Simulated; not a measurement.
# Reading a saddle point

A first-order saddle point of SiNH5, closed shell, PBE0-D4/def2-TZVP, with one imaginary mode of 1592i cm⁻¹:

Si1  (-0.582, -0.171, 0.828)
N2  (0.431, -0.083, -0.762)
H3  (-0.600, -0.955, -0.591)
H4  (-1.351, 1.104, 0.692)
H5  (0.329, 0.059, 2.001)
H6  (0.545, 0.746, -1.336)
H7  (1.228, -0.699, -0.832)
(Å)

Program: an electronic-structure code. Basis: def2-TZVPP and def2-QZVPP. Cores are frozen in the correlated methods. Extrapolation: Hartree–Fock as exp(−7.88 √X), correlation as X^−2.97.

Task: Which contacts change along the imaginary mode, and what lies on either side? (Judge from chemistry; the calculation decides.)

Result: The calculation gives: The step is SiNH₅ ([NH2][SiH3]) → SiH₂ + NH₃ (still joined by a long Si–N bond), with the molecules in contact on both sides. Shortening one way: N2–H3; lengthening the same way: Si1–N2, Si1–H3.
```
  pair  one side (Å)  saddle (Å)  other side (Å)
 N2–H3          2.73        1.36            1.01
Si1–N2          1.72        1.89            2.04
Si1–H3          1.49        1.62            2.57
```

Task: Which side is lower, and how far does the saddle lie above each? (To be estimated.)

Result: The calculation gives: The side with Si1–N2, Si1–H3 short is lower by 1.610 eV; the saddle lies 3.267 eV above it and 1.657 eV above the other (CCSD(T) at an estimated basis limit (MP2 extrapolated from triple and quadruple zeta, plus CCSD(T) − MP2 in triple zeta); electronic energies).

The T1 diagnostic stays at or below 0.014. The restricted Hartree–Fock reference is unstable towards an unrestricted one at one or more of these structures.

Losses and insertions of silylenes and their heavier kin drive the gas-phase chemistry of silicon and germanium vapour deposition.

Labels in which every atom is bracketed show which atoms are joined, not bond orders.

For scale, one of the runs: CCSD(T)/def2-TZVPP, 143 basis functions, launched by `dft run in.yaml --threads 2 --pin off --events-out ev --progress --plain --max-ram 4352MiB`. Time: 6.5 s of wall clock on 2 CPU threads of an Arm Neoverse V2; the host was shared. Peak host memory: 0.79 GiB.
